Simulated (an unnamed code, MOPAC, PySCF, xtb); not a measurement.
Noncovalent pair: HCl (SMILES Cl) (first 2 atoms) with HCl (SMILES Cl); geometry from B3LYP-D3(BJ)/def2-TZVP, rigid monomers moved along the line of their centres of mass till Cl1···H4 is 2.86 Å.
(charge 0, multiplicity 1):
```xyz
4

Cl    -0.1630     0.3794    -0.1016
H      0.9635    -0.2287    -0.1961
Cl     0.4289     0.1149     3.9692
H      0.0559     0.3002     2.7503
```

Counterpoise-corrected where a basis set is named; no monomer relaxation. Rows marked so take none.

Cores are frozen in the correlated methods. Rows in 3-21G carry no dispersion term and start afresh at each structure. The state that PM7 reach isn't checked; PM7 holds dispersion and hydrogen-bond terms.

Codes used: unnamed code (Gaussian basis) for Hartree–Fock, density functionals and correlated methods; MOPAC for PM7 (differences of heats of formation); PySCF for 3-21G rows, the dispersion terms; xtb for the GFN methods. Values without a source in brackets are computed.

| level | interaction energy (kcal/mol) |
|---|---|
| GFN-FF | -2.47 |
| PM7 | -1.31 |
| PBE-D4/def2-TZVPPD | -2.02 |
| r2SCAN/def2-TZVPPD | -1.58 |
| B3LYP/3-21G (no counterpoise) | -2.23 |
| PBE0-D4/def2-TZVPPD | -1.86 |
| MP2/aug-cc-pV(D+d)Z | -1.63 |
| MP2/aug-cc-pV(T+d)Z | … |
| CCSD/aug-cc-pV(D+d)Z | … |

Complete the blanks.


- MP2/aug-cc-pV(T+d)Z, interaction energy (kcal/mol): -1.77
- CCSD/aug-cc-pV(D+d)Z, interaction energy (kcal/mol): -1.35

The unnamed code is an electronic-structure program.
